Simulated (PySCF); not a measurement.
Gas-phase reaction: 3 (CH3)2SiF2 + CH4 ⇌ 3 SiH4 + 2 C2H5 + 3 CF2

Method: PySCF energies plus ideal-gas RRHO corrections (1 bar). † marks an energy on the PBE0/def2-TZVP geometry and frequencies; other levels use their own. MP2 freezes the core. Open shells (unrestricted): C2H5 (multiplicity 2); the rest are closed-shell singlets. B3LYP is the form with VWN-RPA correlation. MP2 isn't extrapolated to the basis-set limit.

```tsv
level	ΔH°(298 K), kJ
B3LYP/def2-TZVP†	___
HF/def2-TZVP†	2310
MP2/def2-SVP†	2480
PBE/def2-SVP	2337
PBE0/def2-QZVP†	2550
PBE0/def2-SVP†	___
PBE0/def2-TZVP	___
LDA/def2-TZVP†	___
ωB97M-V/def2-TZVP†	2535
```

**Question.** What belongs in the gaps?

**Answer.** 
- B3LYP/def2-TZVP†, ΔH°(298 K), kJ: 2454
- PBE0/def2-SVP†, ΔH°(298 K), kJ: 2407
- PBE0/def2-TZVP, ΔH°(298 K), kJ: 2529
- LDA/def2-TZVP†, ΔH°(298 K), kJ: 2673
